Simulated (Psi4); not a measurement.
# NH2 (SMILES [NH2]) at UM06-2X/def2-TZVPPD

What is the vertical doublet–quartet gap of NH2 at UM06-2X/def2-TZVPPD? 

The calculation is run with Psi4 1.11.

## 1. Starting point

NH2: 3 atoms, total charge 0, spin state doublet. As SMILES, `[NH2]`. Geometry: relaxed at PBE0-D4/def2-TZVP.

Bond lengths: N1–H2 1.027 Å, N1–H3 1.027 Å. Angles: H2–N1–H3 103.1°.

## 2. Energy and forces at UM06-2X/def2-TZVPPD

File h2n.py:

```python
import psi4

psi4.set_memory('2200 MB')
psi4.set_num_threads(1)
psi4.set_output_file('output.dat', False)

mol = psi4.geometry("""
0 2
N      0.63700778    -0.37796412     0.31403469
H      0.24708169     1.52296808     0.30127904
H     -0.88408947    -1.14498506    -0.61529483
units au
symmetry c1
""")

options = {'basis': 'def2-TZVPPD', 'reference': 'uks', 'puream': True, 'e_convergence': 1e-09, 'd_convergence': 1e-08, 'scf_type': 'pk', 'dft_radial_points': 99, 'dft_spherical_points': 590, 'maxiter': 100}
psi4.set_options(options)

energy_value, wavefunction = psi4.gradient("m06-2x", return_wfn=True)
psi4.oeprop(wavefunction, "QUADRUPOLE", "LOWDIN_CHARGES", "WIBERG_LOWDIN_INDICES", title="M06-2X")
print('gradient / Eh bohr^-1')
print(energy_value.np.round(6))
print(f'energy = {wavefunction.energy():.10f} Eh')
for k, v in sorted(psi4.core.scalar_variables().items()):
    print(f'{k:45s} {v:18.10f}')
```

The run is started by

```sh
$ python h2n.py
```

output.dat:

```text
[...]
  Running in c1 symmetry.
[...]
  Nuclear repulsion =    7.543471866975348
[...]
  Multiplicity = 2
[...]
  Nalpha       = 5
  Nbeta        = 4
[...]
    Number of basis functions: 71
[...]
   @UKS iter   1:   -55.80294815419675   -4.72683e-01   5.47210e-03 ADIIS/DIIS
[...]
   @UKS iter  10:   -55.87190388248932   -3.20455e-12   2.73937e-09 DIIS
[...]
   @S^2 Observed:                7.539884059E-01
[...]
    Orbital Energies [Eh]
    ---------------------
    Alpha Occupied:
       1A    -14.778998     2A     -0.961792     3A     -0.547740
       4A     -0.410690     5A     -0.389723
    Alpha Virtual:
       6A      0.028656     7A      0.099371     8A      0.137525
       9A      0.156324    10A      0.173364    11A      0.191829
      12A      0.204746    13A      0.262921    14A      0.313672
      15A      0.325895    16A      0.346758    17A      0.370723
      18A      0.457600    19A      0.465819    20A      0.589934
      21A      0.600149    22A      0.611811    23A      0.663735
      24A      0.714036    25A      0.814411    26A      0.928182
[...]
  @UKS Final Energy:   -55.87190388248932
   => Energetics <=
    Nuclear Repulsion Energy =              7.5434718669753478
    One-Electron Energy =                 -90.1684185159993774
    Two-Electron Energy =                  30.3853148484947191
    DFT Exchange-Correlation Energy =      -3.6322720819600121
    Empirical Dispersion Energy =           0.0000000000000000
    VV10 Nonlocal Energy =                  0.0000000000000000
    Total Energy =                        -55.8719038824893204
[...]
  -Total Gradient:
     Atom            X                  Y                   Z
    ------   -----------------  -----------------  -----------------
       1        0.002405686866    -0.001291113762    -0.000000000821
       2       -0.000613949776     0.001776464855     0.000000000409
       3       -0.001814985497    -0.000472900547     0.000000000410
[...]
 Multipole Moments:
 ------------------------------------------------------------------------------------
     Multipole            Electronic (a.u.)      Nuclear  (a.u.)        Total (a.u.)
 ------------------------------------------------------------------------------------
 L = 1.  Multiply by 2.5417464519 to convert [e a0] to [Debye]
 Dipole X            :          0.3008852           -0.9230241           -0.6221389
 Dipole Y            :         -0.1610391            0.4940110            0.3329719
 Dipole Z            :         -0.0000000            0.0000000           -0.0000000
 Magnitude           :                                                    0.7056395
 L = 2.  Multiply by 1.3450342976 to convert [e a0^2] to [Debye ang]
 Quadrupole XX       :         -8.1291404            2.8840632           -5.2450773
 Quadrupole XY       :         -0.3470820            0.9284318            0.5813498
[...]
```

On the terminal:

```text
gradient / Eh bohr^-1
[[ 0.002406 -0.001291 -0.      ]
 [-0.000614  0.001776  0.      ]
 [-0.001815 -0.000473  0.      ]]
energy = -55.8719038825 Eh
CURRENT ENERGY                                    -55.8719038825
CURRENT REFERENCE ENERGY                          -55.8719038825
DD SOLVATION ENERGY                                 0.0000000000
DFT FUNCTIONAL TOTAL ENERGY                       -55.8719038825
DFT TOTAL ENERGY                                  -55.8719038825
DFT VV10 ENERGY                                     0.0000000000
DFT XC ENERGY                                      -3.6322720820
GRID ELECTRONS ALPHA                                4.9999999958
GRID ELECTRONS BETA                                 3.9999999958
GRID ELECTRONS TOTAL                                8.9999999916
NUCLEAR REPULSION ENERGY                            7.5434718670
ONE-ELECTRON ENERGY                               -90.1684185160
PCM POLARIZATION ENERGY                             0.0000000000
PE ENERGY                                           0.0000000000
SCF ITERATION ENERGY                              -55.8719038825
SCF ITERATIONS                                     10.0000000000
SCF TOTAL ENERGY                                  -55.8719038825
TWO-ELECTRON ENERGY                                30.3853148485
XC GRID RADIAL POINTS                              99.0000000000
XC GRID SPHERICAL POINTS                          590.0000000000
XC GRID TOTAL POINTS                           170850.0000000000
```

Run time: 44 s. Hardware: 1 thread of Intel Xeon at 2.50GHz (Skylake/Cascade Lake), shared host; peak memory 1.1 GiB.

## 3. The quartet, same level

File input.dat:

```
memory 2.2 GB

molecule {
  0 4
  N      0.337090    -0.200010     0.166180
  H      0.130750     0.805920     0.159430
  H     -0.467840    -0.605900    -0.325600
  symmetry c1
}

set basis def2-TZVPPD
set reference uks
set puream true
set e_convergence 1e-09
set d_convergence 1e-08
set scf_type pk
set dft_radial_points 99
set dft_spherical_points 590
set maxiter 100

gradient('m06-2x')
print_variables()
```

The run is started by

```sh
$ psi4 input.dat output.dat -n 1
```

output.dat:

```text
[...]
  Running in c1 symmetry.
[...]
  Nuclear repulsion =    7.543471872528530
[...]
  Multiplicity = 4
[...]
  Nalpha       = 6
  Nbeta        = 3
[...]
    Number of basis functions: 71
[...]
   @UKS iter   1:   -55.58195837785363   -2.51693e-01   2.32029e-03 ADIIS/DIIS
[...]
   @UKS iter  11:   -55.59424102681490   -1.12976e-12   2.46056e-09 DIIS
[...]
   @S^2 Observed:                3.754501230E+00
[...]
    Orbital Energies [Eh]
    ---------------------
    Alpha Occupied:
       1A    -14.980596     2A     -1.141463     3A     -0.698847
       4A     -0.653593     5A     -0.571924     6A     -0.127202
    Alpha Virtual:
       7A      0.038837     8A      0.073881     9A      0.098752
      10A      0.136892    11A      0.141721    12A      0.174978
      13A      0.227985    14A      0.245358    15A      0.264805
      16A      0.270382    17A      0.336968    18A      0.410679
      19A      0.417144    20A      0.501597    21A      0.520993
      22A      0.532251    23A      0.585219    24A      0.650199
      25A      0.752829    26A      0.848439    27A      0.899844
[...]
  @UKS Final Energy:   -55.59424102681490
   => Energetics <=
    Nuclear Repulsion Energy =              7.5434718725285297
    One-Electron Energy =                 -88.5733315422375540
    Two-Electron Energy =                  28.9877988132303237
    DFT Exchange-Correlation Energy =      -3.5521801703362010
    Empirical Dispersion Energy =           0.0000000000000000
    VV10 Nonlocal Energy =                  0.0000000000000000
    Total Energy =                        -55.5942410268148990
[...]
 Multipole Moments:
 ------------------------------------------------------------------------------------
     Multipole            Electronic (a.u.)      Nuclear  (a.u.)        Total (a.u.)
 ------------------------------------------------------------------------------------
 L = 1.  Multiply by 2.5417464519 to convert [e a0] to [Debye]
 Dipole X            :          1.4197355           -0.9230241            0.4967114
 Dipole Y            :         -0.7598754            0.4940110           -0.2658644
 Dipole Z            :         -0.0000000            0.0000000           -0.0000000
 Magnitude           :                                                    0.5633880
[...]
  -Total Gradient:
     Atom            X                  Y                   Z
    ------   -----------------  -----------------  -----------------
       1        0.007065754517    -0.003782905307    -0.000000000000
       2       -0.035042820774    -0.057105840115    -0.000000000000
       3        0.028079756873     0.060833786825     0.000000000000
[...]
```

It took 44 s on 1 thread of Intel Xeon at 2.50GHz (Skylake/Cascade Lake), shared host; peak memory 1.1 GiB.

## 4. What came out

Level: UM06-2X/def2-TZVPPD.

| quantity | value |
| --- | --- |
| doublet: total energy | -55.87190 Eh |
| doublet: dipole moment | 1.79 D |
| doublet: HOMO energy (highest over α and β) | -10.26 eV |
| doublet: LUMO energy (lowest over α and β) | -1.82 eV |
| doublet: ⟨S²⟩ | 0.754 |
| doublet: largest force on an atom | 0.140 eV/Å |
| quartet: total energy | -55.59424 Eh |
| quartet: dipole moment | 1.43 D |
| quartet: HOMO energy (highest over α and β) | -3.46 eV |
| quartet: ⟨S²⟩ | 3.755 |
| quartet: largest force on an atom | 3.445 eV/Å |
| vertical energy of the quartet above the doublet | 7.556 eV |

**Reading.** At this shape the quartet lies 7.56 eV (729 kJ/mol) above the doublet.
